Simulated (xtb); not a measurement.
xtb input (GFN1-xTB):

```bash
xtb mol.xyz --gfn 1 --opt tight --chrg 0 --uhf 1
```
mol.xyz:
```
13

C      0.00151063    -0.00003421     0.15677747
C     -0.00745373     1.47973661    -0.01482608
C      1.28493407    -0.73353222    -0.02776186
C     -1.27792029    -0.74619443    -0.00307020
H     -0.01913589     1.76636606    -1.08038075
H     -0.89153056     1.93489643     0.43835820
H      0.88065011     1.94365219     0.42128423
H      1.52338880    -0.87527278    -1.09582020
H      2.12764463    -0.19187872     0.40880281
H      1.24913342    -1.73108127     0.41693185
H     -1.53549656    -0.89038572    -1.06634955
H     -1.22370432    -1.74329874     0.44075626
H     -2.11737378    -0.21285195     0.44970118
```

End of the output:

```
     #   Z          #   Z                                           value/Å
     2   6 C        5   1 H                                       1.0989952 (max)
     2   6 C        6   1 H                                       1.0919072
     2   6 C        7   1 H                                       1.0919072
     3   6 C        8   1 H                                       1.0989952
     3   6 C        9   1 H                                       1.0919072
     3   6 C       10   1 H                                       1.0919072 (min)
Note: The following floating-point exceptions are signalling: IEEE_DENORMAL
normal termination of xtb
     4   6 C       11   1 H                                       1.0989952
     4   6 C       12   1 H                                       1.0919072
     4   6 C       13   1 H                                       1.0919072

 * 1 distinct bonds (by element types)

   Z      Z             #   av. dist./Å        max./Å        min./Å
   1 H    6 C           9     1.0942698     1.0989952     1.0919072

optimized geometry written to: xtbopt.xyz

           -------------------------------------------------
          | TOTAL ENERGY              -13.250492187869 Eh   |
          | GRADIENT NORM               0.000030860209 Eh/α |
          | HOMO-LUMO GAP               5.114381364552 eV   |
           -------------------------------------------------

------------------------------------------------------------------------
------------------------------------------------------------------------
 total:
 SCF:
 ANC optimizer:
```
